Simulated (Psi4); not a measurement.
# AlH3O (AlH2(OH)): SCAN/aug-cc-pVTZ (density fitting, sweep point 9)

What is the vertical singlet–triplet gap of AlH3O (AlH2(OH)) at SCAN/aug-cc-pVTZ (density fitting, sweep point 9)? 

Program for the calculation: Psi4 1.11.

## Step 1: Starting point

The species is AlH3O (5 atoms), meant as a singlet with charge 0. As SMILES, `[H][Al]([H])[OH]`. Geometry: a GFN2-xTB relaxation, a rough one for these elements and not checked as a minimum.

Bond lengths: Al1–O4 1.636 Å, Al1–H2 1.532 Å, Al1–H3 1.531 Å, O4–H5 0.949 Å. Angles: Al1–O4–H5 179.6°, H2–Al1–O4 120.0°, H3–Al1–O4 120.0°, H2–Al1–H3 120.0°.

## Step 2: The energy at SCAN/aug-cc-pVTZ (density fitting, sweep point 9)

Input file alh3o.py:

```python
import psi4

psi4.set_memory('1600 MB')
psi4.set_num_threads(1)
psi4.set_output_file('alh3o.out', False)

mol = psi4.geometry("""
0 1
Al     0.51357087     0.85249325    -0.20649037
H      3.39957950     0.78845043    -0.41834757
H     -0.90899606     3.34294441    -0.58923550
O     -1.04964838    -1.73860473     0.42832532
H     -1.95450594    -3.24528337     0.78574812
units au
symmetry c1
""")

psi4.set_options({
    'basis': 'aug-cc-pVTZ',
    'puream': True,
    'scf_type': 'df',
    'dft_radial_points': 99,
    'dft_spherical_points': 590,
})

E = psi4.energy("SCAN", molecule=mol)
print(f'total energy {E:.8f} hartree = {E * 27.211386:.5f} eV')
```

Command:

```console
$ python alh3o.py
```

alh3o.out:

```text
[...]
  Running in c1 symmetry.
[...]
  Nuclear repulsion =   53.319648531384388
[...]
  Multiplicity = 1
[...]
  Nalpha       = 12
  Nbeta        = 12
[...]
    Number of basis functions: 165
[...]
   @DF-RKS iter   1:  -319.21125893275280   -2.94910e-01   5.50821e-03 DIIS/ADIIS
[...]
   @DF-RKS iter   8:  -319.50694436563759   -3.65121e-08   1.94574e-07 DIIS
[...]
    Orbital Energies [Eh]
    ---------------------
    Doubly Occupied:
       1A    -55.733500     2A    -18.934523     3A     -4.060648
       4A     -2.602007     5A     -2.593924     6A     -2.591836
       7A     -0.944428     8A     -0.507442     9A     -0.345556
      10A     -0.309491    11A     -0.303378    12A     -0.256030
[...]
  @DF-RKS Final Energy:  -319.50694436563759
   => Energetics <=
    Nuclear Repulsion Energy =             53.3196485313843880
    One-Electron Energy =                -549.0487955719008824
    Two-Electron Energy =                 204.6538508936882010
    DFT Exchange-Correlation Energy =     -28.4316482188092614
    Empirical Dispersion Energy =           0.0000000000000000
    VV10 Nonlocal Energy =                  0.0000000000000000
    Total Energy =                       -319.5069443656375938
[...]
 Multipole Moments:
 ------------------------------------------------------------------------------------
     Multipole            Electronic (a.u.)      Nuclear  (a.u.)        Total (a.u.)
 ------------------------------------------------------------------------------------
 L = 1.  Multiply by 2.5417464519 to convert [e a0] to [Debye]
 Dipole X            :         -0.3117439            0.0632259           -0.2485180
 Dipole Y            :         -0.5163595            0.1018853           -0.4144742
 Dipole Z            :          0.1282345           -0.0305793            0.0976552
 Magnitude           :                                                    0.4930382
[...]
```

Standard output:

```text
total energy -319.50694437 hartree = -8694.22679 eV
```

Wall time 53 s (1 thread of Intel Xeon Platinum 8488C (Sapphire Rapids), shared host); peak memory 1.4 GiB.

## Step 3: The triplet at the same level

Input file job.py:

```python
import psi4

psi4.set_memory('1600 MB')
psi4.set_num_threads(1)
psi4.set_output_file('psi4.out', False)

m = psi4.geometry("""
0 3
Al     0.51357087     0.85249325    -0.20649037
H      3.39957950     0.78845043    -0.41834757
H     -0.90899606     3.34294441    -0.58923550
O     -1.04964838    -1.73860473     0.42832532
H     -1.95450594    -3.24528337     0.78574812
units bohr
symmetry c1
""")

psi4.set_options({
    'reference': 'uks',
    'puream': True,
    'scf_type': 'df',
    'dft_radial_points': 99,
    'dft_spherical_points': 590,
    'maxiter': 150,
})

result = psi4.energy("scan/aug-cc-pVTZ", molecule=m)
print(f'scan/aug-cc-pVTZ energy: {result:.10f} Eh')
```

Command:

```console
$ python job.py
```

psi4.out:

```text
[...]
  Running in c1 symmetry.
[...]
  Nuclear repulsion =   53.319648531384388
[...]
  Multiplicity = 3
[...]
  Nalpha       = 13
  Nbeta        = 11
[...]
    Number of basis functions: 165
[...]
   @DF-UKS iter   1:  -319.01110331089723   -9.47541e-02   5.58450e-03 DIIS/ADIIS
[...]
   @DF-UKS iter  11:  -319.32465299472375   -3.17663e-07   7.95651e-07 DIIS
[...]
   @S^2 Observed:                2.007878526E+00
[...]
    Orbital Energies [Eh]
    ---------------------
    Alpha Occupied:
       1A    -55.743407     2A    -18.986337     3A     -4.072901
       4A     -2.609575     5A     -2.609158     6A     -2.607209
       7A     -0.992088     8A     -0.545252     9A     -0.420302
      10A     -0.376224    11A     -0.339173    12A     -0.335606
      13A     -0.101765
    Alpha Virtual:
      14A     -0.043653    15A     -0.003557    16A      0.012965
      17A      0.023088    18A      0.026095    19A      0.039398
      20A      0.046716    21A      0.058450    22A      0.068688
      23A      0.077049    24A      0.077662    25A      0.090483
[...]
  @DF-UKS Final Energy:  -319.32465299472375
   => Energetics <=
    Nuclear Repulsion Energy =             53.3196485313843880
    One-Electron Energy =                -548.2630810277635192
    Two-Electron Energy =                 203.9438856573293037
    DFT Exchange-Correlation Energy =     -28.3251061556738826
    Empirical Dispersion Energy =           0.0000000000000000
    VV10 Nonlocal Energy =                  0.0000000000000000
    Total Energy =                       -319.3246529947237491
[...]
 Multipole Moments:
 ------------------------------------------------------------------------------------
     Multipole            Electronic (a.u.)      Nuclear  (a.u.)        Total (a.u.)
 ------------------------------------------------------------------------------------
 L = 1.  Multiply by 2.5417464519 to convert [e a0] to [Debye]
 Dipole X            :         -0.4393356            0.0632259           -0.3761097
 Dipole Y            :         -0.7287734            0.1018853           -0.6268881
 Dipole Z            :          0.1799753           -0.0305793            0.1493960
 Magnitude           :                                                    0.7461678
[...]
```

On the terminal:

```text
scan/aug-cc-pVTZ energy: -319.3246529947 Eh
```

Run time: 2 min. Hardware: 1 thread of Intel Xeon Platinum 8488C (Sapphire Rapids), shared host; peak memory 1.4 GiB.

## Step 4: Outcome

Level: SCAN/aug-cc-pVTZ (density fitting, sweep point 9).

```
                                        quantity          value
                           singlet: total energy  -319.50694 Eh
                          singlet: dipole moment         1.25 D
                            singlet: HOMO energy       -6.97 eV
                            singlet: LUMO energy       -1.22 eV
                          singlet: HOMO–LUMO gap        5.75 eV
                           triplet: total energy  -319.32465 Eh
                          triplet: dipole moment         1.90 D
     triplet: HOMO energy (highest over α and β)       -2.77 eV
                                   triplet: ⟨S²⟩          2.008
vertical energy of the triplet above the singlet       4.960 eV
```

What this shows: At this shape the triplet lies 4.96 eV (114 kcal/mol) above the singlet.
